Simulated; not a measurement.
## What a trial cell of ZrSc relaxes into

Level of theory: DFT PBE, scalar-relativistic, plane waves, PAW. Cutoff 420 eV, Γ-centred k mesh, Gaussian smearing, no spin polarisation in the final step.

The start puts ZrSc on the CrB structure type (Cmcm, No. 63), with Zr in place of Cr, Sc in place of B, at a guessed volume.

```xyz
4
Lattice="2.0882 -5.5097 0.0000 2.0882 5.5097 0.0000 0.0000 0.0000 4.1482" Properties=species:S:1:pos:R:3 pbc="T T T"
Zr    2.0882   -3.9009    3.1111
Zr    2.0882    3.9009    1.0370
Sc    2.0882   -0.5510    3.1111
Sc    2.0882    0.5510    1.0370
```

Steps on the 4×4×4 mesh (4 atoms). 9 of 10 steps are shown, and the free energy counts from the last. Trial steps that were taken back and renewals of the plane-wave basis can be among the rows.

| step | ΔF (meV/atom) | V (Å³/atom) | P (GPa) | largest force component (eV/Å) |
| --- | --- | --- | --- | --- |
| 1 | 736.0 | 23.86 | 3.10 | 3.226 |
| 2 | 468.4 | 23.11 | 2.47 | 1.055 |
| 3 | 329.1 | 23.24 | 1.82 | 0.280 |
| 4 | 200.7 | 23.23 | 1.56 | 0.296 |
| 5 | 85.2 | 23.04 | 1.47 | 0.346 |
| 6 | 14.1 | 22.81 | 2.10 | 0.113 |
| 7 | 5.1 | 23.59 | -0.50 | 0.259 |
| 8 | 1.7 | 23.48 | -0.15 | 0.020 |
| 10 | 0.0 | 23.44 | 0.09 | 0.017 |

Steps on the 6×6×4 mesh (4 atoms). 4 of 4 steps are shown, and the free energy counts from the last.

| step | ΔF (meV/atom) | V (Å³/atom) | P (GPa) | largest force component (eV/Å) |
| --- | --- | --- | --- | --- |
| 1 | 3.3 | 23.44 | 0.18 | 0.161 |
| 2 | 0.7 | 23.53 | -0.16 | 0.041 |
| 3 | 0.0 | 23.48 | 0.06 | 0.018 |
| 4 | 0.0 | 23.48 | 0.06 | 0.018 |

A final relaxation ran on a 16×16×10 mesh. The relaxed crystal, Cmcm (No. 63):

```
Zr Sc
1.0
     1.58669   -5.97249    0.00000
     1.58669    5.97249    0.00000
     0.00000    0.00000    4.94570
Zr Sc
2 2
Cartesian
  1.5867 -3.8414 3.7093
  1.5867 3.8414 1.2364
  1.5867 -0.7855 3.7093
  1.5867 0.7855 1.2364
```

For ZrSc, the volume per atom is 23.43 Å³ and the density is 4.82 g/cm³. The energy over the elements is 0.03 eV/atom and the gap on the 16×16×10 mesh is 0 eV (a metal).

Formation energies are uncorrected and refer to the elements' standard structures at the same level.

The final run used a 16×16×10 mesh on its 4-atom cell and 0.10 eV smearing. The k mesh leaves about 4 meV/atom of noise in metals.

A structure relaxed within its symmetry needn't be a true minimum.

Cost: 4 runs of about 5.1 core-minutes in all, on Intel Xeon Platinum 8488C (Sapphire Rapids) (shared hosts).